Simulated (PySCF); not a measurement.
# UHF/STO-3G run of PO2 (SMILES [O]P=O)

Aim: the vertical ionisation energy of PO2 at UHF/STO-3G, from 2 runs. Input form: a Python script.

The results are computed with PySCF 2.14.0.

4 further runs of the same task are left out: 4 set aside as unsound or not needed. Runs told in other sessions of the task aren't counted.

**1. Starting point**

The species is PO2 (3 atoms), meant as a doublet with charge 0. SMILES: `[O]P=O`. The shape is that of a GFN2-xTB optimisation.

Bond lengths: O1–P2 1.464 Å, P2–O3 1.464 Å. Angles: O1–P2–O3 123.4°.

**2. The energy at UHF/STO-3G**

input.py

```python
from pyscf import gto, scf

molecule = gto.M(
    atom=[
    ('O', (0.331710, 1.226310, 0.317670)),
    ('P', (-0.403940, 0.077030, -0.212130)),
    ('O', (0.072230, -1.303340, -0.105540)),
],
    basis='sto-3g',
    spin=1,
    verbose=4,
    max_memory=1860,
)

hf = scf.UHF(molecule)
hf.conv_tol = 1e-10
hf.kernel()
if not hf.converged:
    hf = hf.newton().run(hf.mo_coeff, hf.mo_occ)

etot = hf.e_tot
print(f'total energy: {etot:.8f} hartree')
```

On the command line:

```sh
$ OMP_NUM_THREADS=1 python input.py
```

Standard output:

```text
PySCF version 2.14.0

[INPUT] num. atoms = 3
[INPUT] num. electrons = 31
[INPUT] charge = 0
[INPUT] spin (= nelec alpha-beta = 2S) = 1
[INPUT] symmetry False subgroup None
[INPUT] Mole.unit = angstrom
[INPUT] Symbol           X                Y                Z      unit          X                Y                Z       unit  Magmom
[INPUT]  1 O      0.331710000000   1.226310000000   0.317670000000 AA    0.626841052779   2.317390043815   0.600309297991 Bohr   0.0
[INPUT]  2 P     -0.403940000000   0.077030000000  -0.212130000000 AA   -0.763335970757   0.145565603375  -0.400867602804 Bohr   0.0
[INPUT]  3 O      0.072230000000  -1.303340000000  -0.105540000000 AA    0.136494917977  -2.462955647191  -0.199441695187 Bohr   0.0

nuclear repulsion = 99.8915577987568
number of shells = 11
number of NR pGTOs = 57
number of NR cGTOs = 19
basis = sto-3g
ecp = {}

******** <class 'pyscf.scf.uhf.UHF'> ********
method = UHF
initial guess = minao
damping factor = 0
level_shift factor = 0
DIIS = <class 'pyscf.scf.diis.CDIIS'>
diis_start_cycle = 1
diis_space = 8
diis_damp = 0
SCF conv_tol = 1e-10
SCF conv_tol_grad = None
SCF max_cycles = 50
direct_scf = True
direct_scf_tol = 1e-13
number electrons alpha = 16  beta = 15
Set gradient conv threshold to 1e-05
init E= -484.792930874566
[... the frontier-level lines of each cycle are left out ...]

cycle= 1 E= -484.213323131607  delta_E= 0.58  |g|= 0.503  |ddm|= 2.08
cycle= 2 E= -484.38073533244  delta_E= -0.167  |g|= 0.285  |ddm|= 1.17
cycle= 3 E= -484.4358319044  delta_E= -0.0551  |g|= 0.0406  |ddm|= 0.369
cycle= 4 E= -484.439532196805  delta_E= -0.0037  |g|= 0.0152  |ddm|= 0.149
cycle= 5 E= -484.440356163778  delta_E= -0.000824  |g|= 0.00687  |ddm|= 0.0722
cycle= 6 E= -484.440552487928  delta_E= -0.000196  |g|= 0.00337  |ddm|= 0.0395
cycle= 7 E= -484.440576496592  delta_E= -2.4e-05  |g|= 0.0023  |ddm|= 0.00999
cycle= 8 E= -484.440591892237  delta_E= -1.54e-05  |g|= 0.000731  |ddm|= 0.0106
cycle= 9 E= -484.440594099492  delta_E= -2.21e-06  |g|= 0.000312  |ddm|= 0.00411
cycle= 10 E= -484.440594593287  delta_E= -4.94e-07  |g|= 0.000183  |ddm|= 0.00187
cycle= 11 E= -484.440594778002  delta_E= -1.85e-07  |g|= 0.000191  |ddm|= 0.000922
cycle= 12 E= -484.440594628355  delta_E= 1.5e-07  |g|= 0.000163  |ddm|= 0.000778
cycle= 13 E= -484.440594371684  delta_E= 2.57e-07  |g|= 6.45e-05  |ddm|= 0.0024
cycle= 14 E= -484.440594350648  delta_E= 2.1e-08  |g|= 2e-05  |ddm|= 0.000875
cycle= 15 E= -484.44059435045  delta_E= 1.98e-10  |g|= 8.68e-06  |ddm|= 0.00018
cycle= 16 E= -484.44059435065  delta_E= -2e-10  |g|= 6.35e-06  |ddm|= 5.11e-05
cycle= 17 E= -484.440594350656  delta_E= -6.14e-12  |g|= 3.56e-06  |ddm|= 4.59e-05
Extra cycle  E= -484.440594350695  delta_E= -3.88e-11  |g|= 3.34e-06  |ddm|= 1.02e-05
converged SCF energy = -484.440594350695  <S^2> = 0.78886455  2S+1 = 2.0384941
total energy: -484.44059435 hartree
```

It took 0.59 s on 1 thread of Arm Neoverse V2, shared host; peak memory 0.099 GiB.

**3. The singlet cation**

start.xyz

```xyz
3

O      0.331710     1.226310     0.317670
P     -0.403940     0.077030    -0.212130
O      0.072230    -1.303340    -0.105540
```

calc.py

```python
from pyscf import gto, scf

molecule = gto.M(
    atom='start.xyz',
    basis='sto-3g',
    spin=0,
    max_memory=1860,
    verbose=4,
    charge=1,
)

myscf = scf.RHF(molecule)
myscf.conv_tol = 1e-10
myscf.kernel()
if not myscf.converged:
    myscf = myscf.newton().run(myscf.mo_coeff, myscf.mo_occ)

etot = myscf.e_tot
print('E = %.10f Eh' % etot)
```

On the command line:

```sh
$ OMP_NUM_THREADS=1 python calc.py
```

Standard output:

```text
PySCF version 2.14.0

[INPUT] num. atoms = 3
[INPUT] num. electrons = 30
[INPUT] charge = 1
[INPUT] spin (= nelec alpha-beta = 2S) = 0
[INPUT] symmetry False subgroup None
[INPUT] Mole.unit = angstrom
[INPUT] Symbol           X                Y                Z      unit          X                Y                Z       unit  Magmom
[INPUT]  1 O      0.331710000000   1.226310000000   0.317670000000 AA    0.626841052779   2.317390043815   0.600309297991 Bohr   0.0
[INPUT]  2 P     -0.403940000000   0.077030000000  -0.212130000000 AA   -0.763335970757   0.145565603375  -0.400867602804 Bohr   0.0
[INPUT]  3 O      0.072230000000  -1.303340000000  -0.105540000000 AA    0.136494917977  -2.462955647191  -0.199441695187 Bohr   0.0

nuclear repulsion = 99.8915577987568
number of shells = 11
number of NR pGTOs = 57
number of NR cGTOs = 19
basis = sto-3g
ecp = {}

******** <class 'pyscf.scf.hf.RHF'> ********
method = RHF
initial guess = minao
damping factor = 0
level_shift factor = 0
DIIS = <class 'pyscf.scf.diis.CDIIS'>
diis_start_cycle = 1
diis_space = 8
diis_damp = 0
SCF conv_tol = 1e-10
SCF conv_tol_grad = None
SCF max_cycles = 50
direct_scf = True
direct_scf_tol = 1e-13
Set gradient conv threshold to 1e-05
Initial guess from minao.
init E= -484.792930874567
  HOMO = -0.429283252730951  LUMO = -0.198607783296564  gap/eV = 6.27700
cycle= 1 E= -483.87503467125  delta_E= 0.918  |g|= 0.823  |ddm|= 2.92
  HOMO = -0.553676104463406  LUMO = -0.262199488302301  gap/eV = 7.93148
cycle= 2 E= -484.006013811047  delta_E= -0.131  |g|= 0.658  |ddm|= 2.03
  HOMO = -0.6993509659191  LUMO = -0.291249680199839  gap/eV = 11.10500
cycle= 3 E= -484.149936134318  delta_E= -0.144  |g|= 0.0522  |ddm|= 0.802
  HOMO = -0.709607231556174  LUMO = -0.265178526788657  gap/eV = 12.09352
cycle= 4 E= -484.152476862245  delta_E= -0.00254  |g|= 0.015  |ddm|= 0.167
  HOMO = -0.705640746029346  LUMO = -0.266758917832259  gap/eV = 11.94258
cycle= 5 E= -484.152769439304  delta_E= -0.000293  |g|= 0.00526  |ddm|= 0.058
  HOMO = -0.70449797516225  LUMO = -0.265831034345386  gap/eV = 11.93674
cycle= 6 E= -484.152807244475  delta_E= -3.78e-05  |g|= 0.00397  |ddm|= 0.022
  HOMO = -0.704222200333727  LUMO = -0.265678055625379  gap/eV = 11.93339
cycle= 7 E= -484.152814842503  delta_E= -7.6e-06  |g|= 0.00142  |ddm|= 0.00663
  HOMO = -0.703718110004024  LUMO = -0.265623475626364  gap/eV = 11.92116
cycle= 8 E= -484.15281750928  delta_E= -2.67e-06  |g|= 0.000194  |ddm|= 0.00672
  HOMO = -0.703680478177882  LUMO = -0.265632779807555  gap/eV = 11.91989
cycle= 9 E= -484.152817558338  delta_E= -4.91e-08  |g|= 5.97e-05  |ddm|= 0.000826
  HOMO = -0.703689176615887  LUMO = -0.265632254937214  gap/eV = 11.92014
cycle= 10 E= -484.152817561413  delta_E= -3.08e-09  |g|= 1.6e-05  |ddm|= 0.000229
  HOMO = -0.703689105735257  LUMO = -0.265631681578724  gap/eV = 11.92015
cycle= 11 E= -484.152817561902  delta_E= -4.9e-10  |g|= 1.41e-05  |ddm|= 6.3e-05
  HOMO = -0.703689438531785  LUMO = -0.265631652129207  gap/eV = 11.92016
cycle= 12 E= -484.15281756251  delta_E= -6.08e-10  |g|= 1.23e-05  |ddm|= 8.72e-05
  HOMO = -0.703689177796923  LUMO = -0.265631652969879  gap/eV = 11.92015
cycle= 13 E= -484.152817564335  delta_E= -1.83e-09  |g|= 3.1e-06  |ddm|= 0.000492
  HOMO = -0.70368918411227  LUMO = -0.265631595808214  gap/eV = 11.92015
cycle= 14 E= -484.152817564381  delta_E= -4.58e-11  |g|= 1.97e-06  |ddm|= 5.81e-05
  HOMO = -0.703689146084864  LUMO = -0.265631601353197  gap/eV = 11.92015
Extra cycle  E= -484.152817564385  delta_E= -3.87e-12  |g|= 1.52e-06  |ddm|= 5.63e-06
converged SCF energy = -484.152817564385
E = -484.1528175644 Eh
```

Run time: 0.56 s. Hardware: 1 thread of Arm Neoverse V2, shared host; peak memory 0.097 GiB.

**4. Results**

At UHF/STO-3G:

| quantity | value |
| --- | --- |
| doublet PO2: total energy | -484.44059 Eh |
| doublet PO2: dipole moment | 1.34 D |
| doublet PO2: HOMO energy (highest over α and β) | -7.09 eV |
| doublet PO2: LUMO energy (lowest over α and β) | 5.18 eV |
| doublet PO2: ⟨S²⟩ | 0.789 |
| singlet cation: total energy | -484.15282 Eh |
| singlet cation: HOMO energy | -19.15 eV |
| singlet cation: LUMO energy | -7.23 eV |
| singlet cation: HOMO–LUMO gap | 11.92 eV |
| vertical ionisation energy (to the singlet cation) | 7.831 eV |

In words: The vertical ionisation energy comes to 7.83 eV (181 kcal/mol). In a minimal basis such a difference can be off by several eV, whatever the method. Mulliken charges (singlet cation) run from -0.18 on O1 to +1.36 on P2.
